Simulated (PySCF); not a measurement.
Species: C4H9OS (doublet state).
Z-matrix (Å and degrees, GFN2-xTB geometry), rows numbered from 1:
```
C 
C   1  1.4724
O   2  1.4110  1  114.23
C   3  1.4108  2  113.54  1    69.39
C   4  1.5175  3  108.37  2  -179.86
S   5  1.8247  4  111.22  3   -65.19
H   1  1.0718  2  119.94  3    23.70
H   1  1.0710  2  119.86  3  -165.40
H   2  1.1056  1  110.46  3   124.86
H   2  1.1049  1  110.88  3  -117.08
H   4  1.1008  3  110.49  2   -59.72
H   4  1.1017  3  110.00  2    59.62
H   5  1.0882  4  110.78  3   177.03
H   5  1.0894  4  110.44  3    54.93
H   6  1.3282  5   94.61  4    52.89
```

The hyperfine couplings belong to this conformer and change with its torsions.

As a line formula: `C(COC[CH2])S` [radical].

Theory: UKS B3LYP, pcH-1 on C H O S, non-relativistic, mean-field spin-orbit, GIAO (PySCF). One conformer (not necessarily the lowest) at the GFN2-xTB geometry, without solvent, vibrations or thermal averaging. The geometry wasn't refined by DFT: couplings that depend on bond lengths, twists or pyramidal angles can differ widely from those at the functional's own minimum. The SCF solution wasn't tested for stability.

(1) Where do the isotropic ENDOR lines of H9/H10, H7/H8 and H11/H12 fall at 344.0 mT, to first order?

(2) Which pairs are centred on the nuclear Larmor frequency, and which on half the coupling?

(3) At what field would the lower line of H9/H10 fall to zero frequency?

Answers

(1) For S = 1/2 in fast tumbling each set of equivalent nuclei gives two lines, ν± = |νn ± a/2| to first order, with νn = g_N μN B/h and μN/h = 7.62259 MHz/T.

```csv
nuclei,isotope,g_N,νn (MHz),a_iso (MHz),lower line (MHz),upper line (MHz)
H9/H10,1H,5.5857,14.65,113.34,42.02,71.32
H7/H8,1H,5.5857,14.65,-61.84,16.27,45.57
H11/H12,1H,5.5857,14.65,1.21,14.04,15.25
```

(2) Centred on νn, since |a| < 2νn: H11/H12. Centred on |a|/2 and split by 2νn: H9/H10 and H7/H8.

(3) Where νn = |a|/2, that is B = 56.67 MHz/(5.5857 × 7.62259 MHz/T) = 1330 mT, as far as first order holds there.

Means are taken over nuclei equivalent by connectivity, which assumes that they swap fast. The 1H value of +113.3 MHz is a mean of couplings from 69.7 to 157.0 MHz in this one geometry, not an average over conformers.

Time: 46 s wall (with the writing of density and orbital grids); peak memory 0.89 GiB. Hardware: Arm Neoverse V2, one thread, shared host.
